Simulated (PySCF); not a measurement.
Atoms are numbered as in `[CH3:1][CH:2]([CH3:3])[N+:4](=[O:5])[O-:6]`. Each H is labelled by its parent atom.

GIAO shifts from PySCF 2.14 on PBE0-D3(BJ)/def2-TZVP geometries (one conformer, non-relativistic, equivalent nuclei averaged), against TMS at the same level and in the same medium; PCM means IEF-PCM chloroform.

Measured (solution, not stated per compound (mostly CDCl3 or CCl4); Pretsch, Buehlmann, Badertscher, Structure Determination of Organic Compounds, 4th ed. (2009)): C2 78.8, C1/C3 20.8, H(C2) 4.44, H(C1)/H(C3) 1.53 ppm.

Problem. Which unscaled values do B97-2/pcSseg-2, gas; WP04/pcSseg-2, PCM; wB97X-D/pcSseg-2, PCM give, and how close are they?

Solution. 
```json
{"atoms": "C2", "measured": "78.8", "B97-2/pcSseg-2, gas": "83.9", "WP04/pcSseg-2, PCM": "93.0", "wB97X-D/pcSseg-2, PCM": "88.6"}
{"atoms": "C1/C3", "measured": "20.8", "B97-2/pcSseg-2, gas": "23.5", "WP04/pcSseg-2, PCM": "25.4", "wB97X-D/pcSseg-2, PCM": "24.1"}
{"atoms": "H(C2)", "measured": "4.44", "B97-2/pcSseg-2, gas": "4.59", "WP04/pcSseg-2, PCM": "4.78", "wB97X-D/pcSseg-2, PCM": "4.77"}
{"atoms": "H(C1)/H(C3)", "measured": "1.53", "B97-2/pcSseg-2, gas": "1.43", "WP04/pcSseg-2, PCM": "1.56", "wB97X-D/pcSseg-2, PCM": "1.51"}
```

Mean absolute error for ¹³C: B97-2/pcSseg-2, gas 3.9, WP04/pcSseg-2, PCM 9.4, wB97X-D/pcSseg-2, PCM 6.5 ppm.

Mean absolute error for ¹H: B97-2/pcSseg-2, gas 0.12, WP04/pcSseg-2, PCM 0.18, wB97X-D/pcSseg-2, PCM 0.17 ppm.

Wall times with 13 atoms in the input: B97-2/pcSseg-2 NMR shielding, 45 s; WP04/pcSseg-2 NMR shielding, 47 s; wB97X-D/pcSseg-2 NMR shielding, 60 s. They ran on one thread of Intel Xeon Platinum 8488C. The times give a sense of scale, and aren't a controlled comparison. The hosts were shared with other jobs.
